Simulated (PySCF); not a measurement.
**One shape, several levels: singlet AlH3**

We compute a comparison of 6 runs (PBE/SBKJC, BCCD(T)/SBKJC, CCSDT(Q)/SBKJC, CCSDTQ/SBKJC, NEVPT2(2,2)/SBKJC, FCI/SBKJC) of singlet AlH3. Input form: a Python script.

Program for the calculation: PySCF 2.14.0.

8 further runs of the same task are left out: 8 set aside as unsound or not needed.

## (1) Starting point

AlH3 has 4 atoms, charge 0, and is taken as a singlet. As SMILES of the parent species, `[AlH3-]`. Geometry: a GFN2-xTB relaxation, a rough one for these elements and not checked as a minimum. That shape belongs to the parent species and isn't relaxed for this state.

Bond lengths: Al1–H2 1.684 Å, Al1–H3 1.685 Å, Al1–H4 1.685 Å. Angles: H2–Al1–H3 101.1°, H2–Al1–H4 101.1°, H3–Al1–H4 101.1°.

## (2) The energy at PBE/SBKJC (core potential) (run 1)

Input file job.py:

```python
from pyscf import gto, dft

mol = gto.M(
    atom='''
Al    -0.304359     0.860487    -0.580637
H      0.891800     1.424986     2.313856
H     -2.551338    -1.292308     0.095431
H      1.963898    -0.993164    -1.828669
''',
    ecp={'Al': 'sbkjc'},
    basis='sbkjc',
    verbose=4,
    unit='bohr',
    max_memory=1860,
    spin=0,
)

mf = dft.RKS(mol)
mf.xc = 'pbe'
mf.conv_tol = 1e-10
mf.grids.level = 5
mf.kernel()
if not mf.converged:
    mf = mf.newton().run(mf.mo_coeff, mf.mo_occ)

e_tot = mf.e_tot
print(f'total energy: {e_tot:.8f} hartree')
```

Started as:

```console
OMP_NUM_THREADS=1 python job.py
```

Log:

```text
PySCF version 2.14.0

[... 73 lines left out ...]
converged SCF energy = -3.67901504789243
total energy: -3.67901505 hartree
```

It took 1.4 s on 1 thread of Arm Neoverse V1, shared host; peak memory 0.16 GiB.

## (3) A single-point energy at BCCD(T)/SBKJC (core potential) (run 2)

Input file calc.py:

```python
from pyscf import gto, cc
from pyscf.cc.bccd import bccd_kernel_

mol = gto.M(
    atom='Al -0.161060 0.455350 -0.307260; H 0.471920 0.754070 1.224440; H -1.350110 -0.683860 0.050500; H 1.039250 -0.525560 -0.967690',
    ecp={'Al': 'sbkjc'},
    spin=0,
    basis='sbkjc',
    verbose=3,
    max_memory=1860,
)

myscf = mol.RHF()
myscf.conv_tol = 1e-10
myscf.kernel()
if not myscf.converged:
    myscf = myscf.newton().run(myscf.mo_coeff, myscf.mo_occ)

mycc = cc.CCSD(myscf).run()
mycc = bccd_kernel_(mycc, diis=True)
e_t = mycc.ccsd_t()
e_final = mycc.e_tot + e_t
print('E(%s) = %.9f' % ('BCCD(T)', e_final))
```

Started as:

```console
OMP_NUM_THREADS=1 python calc.py
```

Log:

```text
converged SCF energy = -3.53768032659951
E(CCSD) = -3.604218204791644  E_corr = -0.06653787819212942
BCCD loop starts.

[... 20 lines left out ...]
CCSD converged
[... 22 lines left out ...]
CCSD converged
[... 3 lines left out ...]
******** <class 'pyscf.cc.ccsd.CCSD'> ********
CC2 = 0
CCSD nocc = 3, nmo = 14
max_cycle = 50
direct = 0
conv_tol = 1e-07
conv_tol_normt = 1e-05
diis_space = 6
diis_start_cycle = 0
diis_start_energy_diff = 1e+09
Init E_corr(CCSD) = -0.0682796454057777
cycle = 1  E_corr(CCSD) = -0.0682834368842277  dE = -3.79147845e-06  norm(t1,t2) = 0.000245426
cycle = 2  E_corr(CCSD) = -0.0682837326360743  dE = -2.95751847e-07  norm(t1,t2) = 4.90273e-05
cycle = 3  E_corr(CCSD) = -0.0682836143054383  dE = 1.18330636e-07  norm(t1,t2) = 1.81908e-05
cycle = 4  E_corr(CCSD) = -0.0682831466360087  dE = 4.6766943e-07  norm(t1,t2) = 3.6506e-06
cycle = 5  E_corr(CCSD) = -0.0682829820940989  dE = 1.6454191e-07  norm(t1,t2) = 8.30432e-07
cycle = 6  E_corr(CCSD) = -0.068282963099703  dE = 1.89943959e-08  norm(t1,t2) = 2.09615e-07
CCSD converged
E(CCSD) = -3.60403479301357  E_corr = -0.06828296309970303
BCC iter:    2  E:      -3.604034793014  dE:    1.024e-06  |t1|:    4.372e-06
CCSD(T) correction = -0.000946440959082149
E(BCCD(T)) = -3.604981234
```

Wall time 1.1 s (1 thread of Arm Neoverse V1, shared host); peak memory 0.12 GiB.

Runs 3 to 5 aren't shown in full; the table further down has their settings and results.

## (4) The energy at FCI/SBKJC (core potential) (run 6)

Input file run.py:

```python
from pyscf import gto, scf, mcscf
from pyscf import fci

system = gto.M(
    atom='Al -0.161060 0.455350 -0.307260; H 0.471920 0.754070 1.224440; H -1.350110 -0.683860 0.050500; H 1.039250 -0.525560 -0.967690',
    max_memory=1860,
    spin=0,
    basis='sbkjc',
    ecp={'Al': 'sbkjc'},
    verbose=3,
)

mf = scf.RHF(system)
mf.conv_tol = 1e-10
mf.kernel()
if not mf.converged:
    mf = mf.newton().run(mf.mo_coeff, mf.mo_occ)

cas = mcscf.CASCI(mf, mf.mo_coeff.shape[-1] - 0, (system.nelec[0] - 0, system.nelec[1] - 0))  # full CI above the frozen core
cas.fcisolver = fci.direct_spin0.FCI(system)  # even spin states alone
cas.kernel()
print('<S^2> = %.4f' % cas.fcisolver.spin_square(cas.ci, cas.ncas, cas.nelecas)[0])
etot = cas.e_tot
print('E(%s) = %.9f' % ('FCI', etot))
```

Started as:

```console
OMP_NUM_THREADS=1 python run.py
```

Log:

```text
converged SCF energy = -3.53768032659951
CASCI E = -3.60542073114751  E(CI) = -7.04264687581852  S^2 = 0.0000000
<S^2> = 0.0000
E(FCI) = -3.605420731
```

It took 2.9 s on 1 thread of Arm Neoverse V1, shared host; peak memory 0.15 GiB.

## (5) All runs side by side

```csv
run,level,integration grid,frozen core orbitals,energy (Eh),dipole moment (D) of the reference,HOMO energy (eV),LUMO energy (eV),wall time
1,PBE/SBKJC (core potential),5,–,-3.679015,2.86,-6.74,-4.23,1.4 s
2,BCCD(T)/SBKJC (core potential),–,0,-3.604981,–,–,–,1.1 s
3,CCSDT(Q)/SBKJC (core potential),–,0,-3.605439,3.81,-10.55,-0.79,0.97 s
4,CCSDTQ/SBKJC (core potential),–,0,-3.605423,3.81,-10.55,-0.79,23 s
5,"NEVPT2(2,2)/SBKJC (core potential)",–,–,-3.588027,3.81,-10.55,-0.79,0.91 s
6,FCI/SBKJC (core potential),–,0,-3.605421,3.81,-10.55,-0.79,2.9 s
```

## (6) Summary of results

```
                                    quantity        value
                         run 6: total energy  -3.60542 Eh
 run 6: dipole moment (Hartree–Fock density)       3.81 D
  run 6: HOMO energy (Hartree–Fock orbitals)    -10.55 eV
  run 6: LUMO energy (Hartree–Fock orbitals)     -0.79 eV
run 6: HOMO–LUMO gap (Hartree–Fock orbitals)      9.75 eV
                   run 6: correlation energy    -67.7 mEh
```

**Reading.** Against full CI in this basis: BCCD(T) +0.4 mEh; CCSDT(Q) -0.0 mEh; CCSDTQ -0.0 mEh; NEVPT2(2,2) +17.4 mEh. All runs together took 30 s, the longest 23 s.
